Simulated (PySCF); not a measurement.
Isomers of C2H4O2, one GFN2-xTB conformer each. Single-point energies are computed at PBE0/pcSseg-1 (PySCF, gas phase, no added dispersion term), electronic only.

Question: Rank them by PBE0/pcSseg-1 energy, lowest first (kcal/mol).
A. `[CH3:1][O:2][CH:3]=[O:4]` with C1–O2–C3–O4 0° (methyl formate)
B. `[CH3:1][C:2](=[O:3])[OH:4]` with C1–C2–O4–H 180° (acetic acid)

Answer: B (0.0), A (16.8).

As drawn, the lower has an O–H bond, which the higher lacks. GFN2-xTB itself gives, in the same order: 0.0, 10.4. Both levels put the same isomer lowest.

Question: Which frontier levels, dipoles and rotational constants go with these structures?

Answer: 
```
 SMILES  HOMO (eV, PBE0/pcSseg-1)  LUMO (eV)  dipole (D)      A, B, C (MHz)
CC(=O)O                     -8.05       0.37        1.79  11485, 9524, 5380
  COC=O                     -8.31       0.28        2.05  21068, 6717, 5263
```

---

Isomers of C3H7F, one GFN2-xTB conformer each. Single-point energies are computed at PBE0/pcSseg-1 (PySCF, gas phase, no added dispersion term), electronic only.

Question: Rank them by PBE0/pcSseg-1 energy, lowest first (kJ/mol).
A. `CC(C)F`
B. `[CH3:1][CH2:2][CH2:3][F:4]` with C1–C2–C3–F4 180°

Answer: A (0.0), B (19.7).

GFN2-xTB itself gives, in the same order: 0.0, 10.6. Both levels put the same isomer lowest.

Which frontier levels, dipoles and rotational constants go with these structures?

| SMILES | HOMO (eV, PBE0/pcSseg-1) | LUMO (eV) | dipole (D) | A, B, C (MHz) |
| --- | --- | --- | --- | --- |
| CC(C)F | -9.15 | 1.54 | 1.89 | 8712, 8164, 4815 |
| CCCF | -9.18 | 1.45 | 1.93 | 27249, 3778, 3539 |

Run times: 4 timed runs behind this (PBE0/pcSseg-1 NMR shielding; inputs of 8 to 11 atoms) took 3.8 to 5.9 s of wall time each, on one thread (processor not recorded).
